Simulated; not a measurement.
Pulling the pair apart

The pair of CH3F (SMILES CF, atoms 1–5) and C2H7N (SMILES CNC, atoms 6–15), both closed shells, in one local arrangement (a lower one may exist), relaxed at PBE0-D4/def2-TZVP:

C1  (-0.101, -0.028, -2.393)
F2  (1.095, 0.565, -2.025)
H3  (-0.679, 0.689, -2.981)
H4  (-0.643, -0.308, -1.486)
H5  (0.119, -0.910, -2.999)
C6  (-0.423, 1.123, 1.148)
N7  (-0.587, -0.303, 0.970)
C8  (0.655, -1.029, 1.130)
H9  (-1.391, 1.623, 1.069)
H10  (0.222, 1.514, 0.357)
H11  (0.032, 1.400, 2.114)
H12  (-1.275, -0.653, 1.624)
H13  (1.348, -0.736, 0.338)
H14  (0.474, -2.102, 1.037)
H15  (1.155, -0.845, 2.096)
(Å)

C2H7N is shifted rigidly along the line between the mean atom positions of the two fragments (negative: closer). Counterpoise interaction energies in kcal/mol. Basis: def2-TZVPPD; cores frozen in the correlated methods. B3LYP uses VWN-RPA correlation.

```json
{"shift (Å)": "-0.34", "wB97M-V": "-1.71", "HF": "3.05", "B3LYP-D4": "-1.45"}
{"shift (Å)": "0.00", "wB97M-V": "-3.10", "HF": "-0.34", "B3LYP-D4": "-2.99"}
{"shift (Å)": "0.17", "wB97M-V": "-2.97", "HF": "-0.87", "B3LYP-D4": "-2.89"}
{"shift (Å)": "0.85", "wB97M-V": "-1.64", "HF": "-0.92", "B3LYP-D4": "-1.53"}
{"shift (Å)": "3.41", "wB97M-V": "-0.15", "HF": "-0.12", "B3LYP-D4": "-0.09"}
```

At the largest shift the D4 term itself is slightly repulsive (B3LYP-D4 +0.6 meV): a quirk of that model, not of the functional.

Task: What does CCSD(T) give at these shifts? (Judge from chemistry; the value comes from the calculation.)

Result: The calculation gives: -1.25, -2.88, -2.83, -1.63, -0.15 kcal/mol. For zero shift, CCSD(T) at an estimated basis limit (MP2 extrapolated from triple and quadruple zeta, plus CCSD(T) − MP2 in triple zeta) gives -3.18 kcal/mol. These are counterpoise interaction energies, counted from the two frozen fragments.

No T1 diagnostic of these runs exceeds 0.010.

For scale, one of the runs: CCSD(T)/def2-TZVPPD, 358 basis functions, launched by `dft run in.yaml --threads 2 --pin off --events-out ev --progress --plain --max-ram 20480MiB --backend cuda --devices 0, --max-vram 18GiB`. Time: 24 s of wall clock on 2 CPU threads and a share of one NVIDIA H100; the host was shared. Peak host memory: 0.84 GiB.
